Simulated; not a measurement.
Relaxations of different proposals for one formula. [SiCl4]+. Multiplicity 2 throughout.

Atoms are numbered as in this geometry, which each start damages in one way:

```xyz
5

Cl    -1.1810    -1.2045    -1.1020
Si     0.0000     0.0000     0.0000
Cl    -0.7870     1.8543     0.0446
Cl     0.1288    -0.7203     1.8774
Cl     1.8392     0.0705    -0.8200
```
Charge +1, spin multiplicity 2.

Method: PBE/def2-TZVP, unrestricted.

```csv
,start,first stationary point,final structure,point group,ΔE (kcal/mol)
A,bond Cl1-Si2 stretched by 0.9 A,minimum,same bonds,D2d,0.0
B,all coordinates scaled by 1.25,minimum,same bonds,D2d,0.0
C,all coordinates scaled by 0.88,minimum,same bonds,D2d,0.0
D,"every atom displaced at random, sigma 0.30 A",minimum,same bonds,D2d,0.0
E,"every atom displaced at random, sigma 0.10 A",minimum,same bonds,D2d,0.0
F,positions of Cl1 and Si2 exchanged,minimum,"lost Si–Cl; formed Cl–Cl (bonds: 1 Cl–Cl, 3 Cl–Si)",C1,54.3
G,"every atom displaced at random, sigma 0.20 A",minimum,same bonds,D2d,0.0
```

ΔE is the electronic energy of the final structure above the lowest one found. Bonds are judged by distance (1.2 times the sum of covalent radii, 1.32 for bridging hydrogen, 1.5 where pieces are held stiffly; atoms across a flat four-ring of two O, N, S or halogen bridges, and doubly bridged s-block atoms, are not joined). An optimiser finds the nearest stationary point, so a lower structure may exist.
